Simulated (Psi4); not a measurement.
# SOF2 (SMILES O=S(F)F): r2SCAN/aug-cc-pVDZ

Aim: the vertical ionisation energy of SOF2 at r2SCAN/aug-cc-pVDZ, from 2 runs. 

The results are computed with Psi4 1.11.

2 further runs of the same task are left out: 2 set aside as unsound or not needed.

**1. The system as given**

SOF2 has 4 atoms, charge 0, and is taken as a singlet. SMILES: `O=S(F)F`. Geometry: relaxed at PBE0-D4/def2-TZVP.

Bond lengths: O1–S2 1.419 Å, S2–F3 1.588 Å, S2–F4 1.588 Å. Angles: O1–S2–F3 106.5°, O1–S2–F4 106.4°, F3–S2–F4 93.0°.

**2. The energy at r2SCAN/aug-cc-pVDZ**

Contents of input.json:

```json
{
 "schema_name": "qcschema_input",
 "schema_version": 1,
 "molecule": {
  "schema_name": "qcschema_molecule",
  "schema_version": 2,
  "symbols": ["O", "S", "F", "F"],
  "geometry": [1.76198064, 0.12585576, -1.92336325, -0.28591556, -0.80540127, -0.46430571, -2.12480805, 1.51971775, 0.00075589, 0.64874298, -0.84017224, 2.38691307],
  "molecular_charge": 0,
  "molecular_multiplicity": 1,
  "fix_symmetry": "c1",
  "fix_com": true,
  "fix_orientation": true
 },
 "driver": "energy",
 "model": {
  "method": "r2scan",
  "basis": "aug-cc-pVDZ"
 },
 "keywords": {
  "puream": true,
  "e_convergence": 1e-09,
  "d_convergence": 1e-08,
  "scf_type": "pk",
  "dft_radial_points": 99,
  "dft_spherical_points": 590,
  "scf_properties": ["MULLIKEN_CHARGES", "WIBERG_LOWDIN_INDICES", "QUADRUPOLE"]
 }
}
```

Run with:

```console
psi4 --qcschema input.json -n 1 --memory 1600MB
```

stdout:

```text
[...]
  Running in c1 symmetry.
[...]
  Nuclear repulsion =  193.929517276310008
[...]
  Multiplicity = 1
[...]
  Nalpha       = 21
  Nbeta        = 21
[...]
    Number of basis functions: 96
[...]
   @RKS iter   1:  -672.72223517425425    3.26313e-01   8.37039e-03 DIIS/ADIIS
[...]
   @RKS iter  12:  -672.95874278814949   -1.05729e-11   9.23351e-09 DIIS
[...]
    Orbital Energies [Eh]
    ---------------------
    Doubly Occupied:
       1A    -88.810794     2A    -24.571784     3A    -24.571772
       4A    -19.026383     5A     -8.086289     6A     -6.033310
       7A     -6.032596     8A     -6.023418     9A     -1.272036
      10A     -1.213431    11A     -1.082741    12A     -0.700407
      13A     -0.572534    14A     -0.532123    15A     -0.504127
      16A     -0.455288    17A     -0.443120    18A     -0.419869
      19A     -0.383817    20A     -0.359596    21A     -0.311963
[...]
  @RKS Final Energy:  -672.95874278814949
   => Energetics <=
    Nuclear Repulsion Energy =            193.9295172763100084
    One-Electron Energy =               -1315.7075262861692408
    Two-Electron Energy =                 503.9206467229931832
    DFT Exchange-Correlation Energy =     -55.1013805012834226
    Empirical Dispersion Energy =           0.0000000000000000
    VV10 Nonlocal Energy =                  0.0000000000000000
    Total Energy =                       -672.9587427881494932
[...]
 Multipole Moments:
 ------------------------------------------------------------------------------------
     Multipole            Electronic (a.u.)      Nuclear  (a.u.)        Total (a.u.)
 ------------------------------------------------------------------------------------
 L = 1.  Multiply by 2.5417464519 to convert [e a0] to [Debye]
 Dipole X            :          3.3483804           -3.7633895           -0.4150091
 Dipole Y            :          5.2986686           -5.7636646           -0.4649960
 Dipole Z            :          1.3490954           -1.3267767            0.0223187
 Magnitude           :                                                    0.6236602
 L = 2.  Multiply by 1.3450342976 to convert [e a0^2] to [Debye ang]
 Quadrupole XX       :        -91.9198883           70.5656599          -21.3542285
 Quadrupole XY       :         28.7121125          -28.5090078            0.2031048
[...]
  Mulliken Charges: (a.u.)
   Center  Symbol    Alpha    Beta     Spin     Total
       1     O     4.29380  4.29380  0.00000 -0.58761
       2     S     7.27298  7.27298  0.00000  1.45404
       3     F     4.71661  4.71661  0.00000 -0.43321
       4     F     4.71661  4.71661  0.00000 -0.43322
   Total alpha = 21.00000, Total beta = 21.00000, Total charge = -0.00000
  Wiberg Bond Indices using Orthogonal Lowdin Orbitals:
[...]
```

The result, in JSON:

```text
{
 "driver": "energy",
 "model": {
  "method": "r2scan",
  "basis": "aug-cc-pVDZ"
 },
 "success": true,
 "return_result": -672.9587427881495,
 "properties": {
  "calcinfo_nbasis": 96,
  "calcinfo_nmo": 96,
  "calcinfo_nalpha": 21,
  "calcinfo_nbeta": 21,
  "calcinfo_natom": 4,
  "nuclear_repulsion_energy": 193.92951727631,
  "return_energy": -672.9587427881495,
  "scf_one_electron_energy": -1315.7075262861692,
  "scf_two_electron_energy": 503.9206467229932,
  "scf_xc_energy": -55.10138050128342,
  "scf_dipole_moment": [-0.41500911130397533, -0.4649960414059473, 0.02231866972867902],
  "scf_total_energy": -672.9587427881495,
  "scf_iterations": 12
 }
}
```

Run time: 37 s. Hardware: 1 thread of Intel Xeon Platinum 8375C at 2.90GHz (Ice Lake), shared host; peak memory 0.95 GiB.

**3. The doublet cation: energy and gradient at U-r2SCAN/aug-cc-pVDZ**

Contents of f2os.in:

```
memory 1600 MB

molecule {
  1 2
  O
  S 1 R2
  F 2 R3 1 A3
  F 2 R4 1 A4 3 D4

  R2 = 1.418942
  R3 = 1.587883
  A3 = 106.45498
  R4 = 1.587906
  A4 = 106.44924
  D4 = -98.30188
  symmetry c1
  no_reorient
  no_com
}

set basis aug-cc-pVDZ
set reference uks
set puream true
set e_convergence 1e-09
set d_convergence 1e-08
set scf_type pk
set dft_radial_points 99
set dft_spherical_points 590
set maxiter 200

e, wfn = gradient('r2scan', return_wfn=True)
oeprop(wfn, 'LOWDIN_CHARGES', 'MAYER_INDICES', 'QUADRUPOLE', title='R2SCAN')
```

Run with:

```console
psi4 -n 1 f2os.in f2os.out
```

f2os.out (excerpt; [...] marks lines left out):

```text
[...]
  Running in c1 symmetry.
[...]
  Nuclear repulsion =  193.929513181049799
[...]
  Multiplicity = 2
[...]
  Nalpha       = 21
  Nbeta        = 20
[...]
    Number of basis functions: 96
[...]
   @UKS iter   1:  -672.25237851931308    7.96169e-01   8.00217e-03 DIIS/ADIIS
[...]
   @UKS iter  15:  -672.50781841907474   -5.68434e-13   5.24048e-09 DIIS
[...]
   @S^2 Observed:                7.595021148E-01
[...]
  @UKS Final Energy:  -672.50781841907474
   => Energetics <=
    Nuclear Repulsion Energy =            193.9295131810497992
    One-Electron Energy =               -1302.4657095907436997
    Two-Electron Energy =                 490.7142813634768572
    DFT Exchange-Correlation Energy =     -54.6859033728576520
    Empirical Dispersion Energy =           0.0000000000000000
    VV10 Nonlocal Energy =                  0.0000000000000000
    Total Energy =                       -672.5078184190747379
[...]
  -Total Gradient:
     Atom            X                  Y                   Z
    ------   -----------------  -----------------  -----------------
       1       -0.015916903027    -0.013754264117     0.090603860385
       2        0.031521517119     0.027236589285    -0.070691686912
       3       -0.014026330404     0.000266937167    -0.010247698718
       4       -0.001772216027    -0.013915354725    -0.010251658027
[...]
 Multipole Moments:
 ------------------------------------------------------------------------------------
     Multipole            Electronic (a.u.)      Nuclear  (a.u.)        Total (a.u.)
 ------------------------------------------------------------------------------------
 L = 1.  Multiply by 2.5417464519 to convert [e a0] to [Debye]
 Dipole X            :         -0.2183857            0.8036247            0.5852389
 Dipole Y            :         -0.1888743            0.6948361            0.5059618
 Dipole Z            :          1.1236405           -0.9763481            0.1472923
 Magnitude           :                                                    0.7875259
 L = 2.  Multiply by 1.3450342976 to convert [e a0^2] to [Debye ang]
 Quadrupole XX       :        -73.9322201           57.3617615          -16.5704586
 Quadrupole XY       :         24.5640757          -24.1594118            0.4046639
[...]
```

Run time: 78 s. Hardware: 1 thread of Intel Xeon Platinum 8375C at 2.90GHz (Ice Lake), shared host; peak memory 0.96 GiB.

**4. Results**

At r2SCAN/aug-cc-pVDZ:

| quantity | value |
| --- | --- |
| singlet SOF2: total energy | -672.95874 Eh |
| singlet SOF2: dipole moment | 1.59 D |
| singlet SOF2: HOMO energy | -8.49 eV |
| singlet SOF2: LUMO energy | -2.11 eV |
| singlet SOF2: HOMO–LUMO gap | 6.38 eV |
| doublet cation: total energy | -672.50782 Eh |
| doublet cation: HOMO energy (highest over α and β) | -18.03 eV |
| doublet cation: LUMO energy (lowest over α and β) | -15.99 eV |
| doublet cation: ⟨S²⟩ | 0.760 |
| doublet cation: largest force on an atom | 4.783 eV/Å |
| vertical ionisation energy (to the doublet cation) | 12.270 eV |

What this shows: The vertical ionisation energy comes to 12.27 eV (1184 kJ/mol). −ε(HOMO) before ionisation, 8.49 eV, is 3.78 eV below this ionisation energy.
